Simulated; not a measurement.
The input, for the program:

```yaml
crystal:
  periodic: [false, false, false]
  atoms:
    - {symbol: B, position_ang: [0.000000, -0.684100, 0.000000]}
    - {symbol: Cl, position_ang: [0.000000, 0.104304, -1.528646]}
    - {symbol: Cl, position_ang: [0.000000, 0.104304, 1.528646]}
basis:
  gaussian: {orbitals: STO-3G}
total_charge: 1
magnetization: {spin_polarized: false}
correlation: {method: ccsdt_q, electrons: outside_noble_gas}
output: {forces: true}
```

```sh
$ dft run in.yaml --threads 1 --pin off --events-out ev --progress --plain --max-ram 2393MiB
```

Output:

```
391 factors; integrals over basis functions are off by at most 3.4e-8 eV
mean field evaluation 1: about -25389.9568 eV, gradient 3.1e1 eV
mean field evaluation 2: about -25389.9723 eV, gradient 3.1e1 eV
mean field evaluation 4: about -25394.6438 eV, gradient 1.3e0 eV
mean field evaluation 8: about -25394.6520 eV, gradient 7.1e-6 eV
mean field evaluation 16: about -25394.6520 eV, gradient 2.6e-6 eV
mean field -25394.65197435 eV, -933.2362469440 hartree, gradient 2.6e-6 eV, S^2 0.000000; 0 other end points of the search recorded, 0 dependent functions left out
11 core orbitals not correlated: weight in the atoms' cores, before any rotation towards them, 1.000 or more for the frozen orbitals, at most 0.000 for the correlated occupied ones
reference -25394.65197435 eV, -933.2362469440 hartree; 8, 8 occupied and 4, 4 virtual orbitals, 391 factors
second order -2.19147874 eV of doubles, -0.00000000 eV of singles
cycle   1  -2.19115214 eV  change    3.3e-4 eV  update   1.4e-1
cycle   2  -2.54067292 eV  change   -3.5e-1 eV  update   7.9e-2
cycle   3  -2.71673304 eV  change   -1.8e-1 eV  update   3.3e-2
cycle   4  -2.73803426 eV  change   -2.1e-2 eV  update   9.9e-3
cycle   5  -2.73149892 eV  change    6.5e-3 eV  update   5.3e-3
cycle   6  -2.73060158 eV  change    9.0e-4 eV  update   1.6e-3
cycle   7  -2.73236331 eV  change   -1.8e-3 eV  update   8.4e-4
cycle   8  -2.73209895 eV  change    2.6e-4 eV  update   2.6e-4
cycle   9  -2.73207920 eV  change    2.0e-5 eV  update   1.1e-4
cycle  10  -2.73214379 eV  change   -6.5e-5 eV  update   4.1e-5
cycle  11  -2.73212619 eV  change    1.8e-5 eV  update   1.5e-5
cycle  12  -2.73213178 eV  change   -5.6e-6 eV  update   6.7e-6
cycle  13  -2.73212696 eV  change    4.8e-6 eV  update   2.1e-6
cycle  14  -2.73212554 eV  change    1.4e-6 eV  update   7.6e-7
perturbative correction 0.00377108 eV, 0.0001385846 hartree
the calculation of the forces begins
Total energy: -25397.38032881 eV, -933.3365121210 hartree
Atom 0 at     0.000000    -0.684100     0.000000 Å, force     0.000000     2.984529     0.000000 eV/Å
Atom 1 at     0.000000     0.104304    -1.528646 Å, force    -0.000000    -1.492264    -0.559546 eV/Å
Atom 2 at     0.000000     0.104304     1.528646 Å, force    -0.000000    -1.492264     0.559546 eV/Å
Dipole moment:    -0.000000    -0.488127    -0.000000 e Å
```

Forces (eV/Å):
```
B    0.000  2.985  0.000
Cl   0.000 -1.492 -0.560
Cl   0.000 -1.492  0.560
```

The T1 diagnostic is 0.026.

Ran on 1 thread of Intel Xeon Platinum 8488C, shared host: 8 s wall, 0.24 GiB peak host memory.
